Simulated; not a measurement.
Job for the program: R-CCSD(T)/aug-cc-pV(D+d)Z on SiH4 (SMILES [SiH4]) with ghost functions, monomers drawn apart or pushed together. Files ending in .json are basis or fitting sets from the Basis Set Exchange.

Input:
```yaml
crystal:
  periodic: [false, false, false]
  atoms:
    - {symbol: Si, position_ang: [-0.00624670, 0.15045999, 0.19760348]}
    - {symbol: H, position_ang: [-0.82315555, 1.07555603, 1.01331539]}
    - {symbol: H, position_ang: [1.37651391, 0.65870729, 0.08434713]}
    - {symbol: H, position_ang: [-0.60913515, -0.00417720, -1.14389018]}
    - {symbol: H, position_ang: [0.01719270, -1.17477879, 0.86582093]}
basis:
  gaussian:
    orbitals: aug-cc-pV_D+d_Z.json
    ghost_atoms:
      - {symbol: O, position_ang: [-0.51422374, -1.31073589, 4.64145432]}
      - {symbol: Si, position_ang: [-0.05904847, 0.21576652, 5.07608564]}
      - {symbol: H, position_ang: [-0.64862071, -1.49145645, 3.70711822]}
      - {symbol: H, position_ang: [1.07723134, 0.69363170, 4.24738050]}
      - {symbol: H, position_ang: [0.34838570, 0.13501396, 6.49263746]}
      - {symbol: H, position_ang: [-1.16819969, 1.18957920, 4.92869142]}
magnetization: {spin_polarized: false}
correlation: {method: ccsd_t, electrons: outside_noble_gas}
scf: {lower_state_search: off}
```

Q: What total energy does the run end on?

A: -291.4069 hartree (reference determinant -291.2504, T1 diagnostic 0.011).

Q: How many basis functions does it have, and what does it roughly cost on one machine?

A: 159 functions; around 24 core-seconds (rough).
